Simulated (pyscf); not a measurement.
**Concerted two-bond exchange: `[O]=[Cr](=[O])([Cl])[Cl]` + `[H][H]` -> `[O]=[Cr]([OH])[Cl]` [singlet] + `[ClH]`**

Gas phase, singlet surface, charge 0. Bonds broken: Cr2–Cl5, H6–H7. Bonds formed: O3–H7, Cl5–H6. Single points on ωB97X-D3(BJ)/def2-SVP structures (PySCF, gas phase).

Transition state (Å):

```xyz
7

O      0.3159     1.0508     0.5771
Cr    -0.4855    -0.0400    -0.0921
O     -1.7163    -0.5388     0.8401
Cl    -1.2632     0.8150    -1.9017
Cl     0.7550    -1.3132    -1.4740
H      0.2889    -1.2469     0.6910
H     -0.6667    -1.2059     1.1101
```

One imaginary mode, 1665i cm⁻¹; descent along it reached the two sides named, in the forms told below.

| bond | change | reactant side (Å) | saddle | product side |
|---|---|---|---|---|
| Cr2–Cl5 | breaks | 2.114 | 2.252 | 2.417 |
| H6–H7 | breaks | 0.760 | 1.044 | 3.7 |
| O3–H7 | forms | 3.3 | 1.273 | 0.967 |
| Cl5–H6 | forms | 3.1 | 2.216 | 1.288 |

Electronic energies relative to the separated reactants (kJ/mol):

```
level                   barrier  reaction energy  reverse barrier
----------------------  -------  ---------------  ---------------
ωB97X-D3(BJ)/def2-TZVP    192.2            -40.7            232.8
PBE/def2-TZVP             176.2            +90.6             85.6
r²SCAN/def2-TZVP          185.2            +77.0            108.3
B3LYP-D3(BJ)/def2-TZVP    194.2             -2.1            196.3
PBE0-D3(BJ)/def2-TZVP     176.9            -14.8            191.7
M06-2X/def2-TZVP          196.1           -145.5            341.6
ωB97M-D3(BJ)/def2-TZVP    187.8            -75.8            263.6
HF/def2-TZVP              235.8           -441.8            677.5
```

With ωB97M-D3(BJ)/def2-TZVP energies and thermal terms (ideal gas, 1 atm, RRHO with modes under 100 cm⁻¹ raised to 100, one conformer, R ln 2 for chiral ones without a mode under 150 cm⁻¹), in kJ/mol:

```csv
T (K),ΔH‡,ΔG‡,ΔH,ΔG
298,190.6,225.4,-65.5,-80.8
600,186.9,262.3,-67.2,-95.6
900,186.1,300.2,-68.9,-109.4
1200,186.8,338.2,-70.3,-122.7
```

On the product side the descent ends in an adduct with a Cl–Cr contact (not fully relaxed), 45.7 kJ/mol under the separated species and 278.5 kJ/mol under the saddle at ωB97X-D3(BJ)/def2-TZVP. What is counted as broken (Cl–Cr) persists as a longer contact in the product adduct; parting that adduct is a step of its own. At the saddle there is also a short Cr–H, Cr–H contact that neither side keeps. O=Cr(OH)–Cl [singlet] is an excited spin state, 82.9 kJ/mol over the triplet at ωB97X-D3(BJ). One saddle was located; it need not be the lowest between these sides. A restricted singlet here is unstable towards spin polarisation, as is usual where a triplet lies low; its energy is less safe.
